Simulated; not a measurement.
# How the smallest direct gap on the k points sampled of α-phase B moves with the method

No measured value is used here.

| level (code) | value (eV) | cell (Å³/atom) |
|---|---|---|
| LDA | 1.72 | 6.99 |
| PBEsol | 1.68 | 7.15 |
| r²SCAN | … | 7.22 |
| HSE06 | … | 7.15 |
| Hartree–Fock | 7.92 | 7.42 |
| G0W0@PBEsol | 2.47 ± 0.003 | 7.28 |

Problem. What belongs in the gaps?

Solution. 
- r²SCAN, value (eV): 2.04
- HSE06, value (eV): 2.44

Computed values are for a static lattice.  A ± on a computed value is a rough bar: the spread of its extrapolation, a floor set from checks against published values, or a statistical error. Values are at the level's own equilibrium cell; G0W0@PBEsol at the measured cell. Cutoffs and k meshes differ between the levels. The program's density-functional and Hartree–Fock values are scalar-relativistic unless marked +SOC, with PAW data made under PBE.
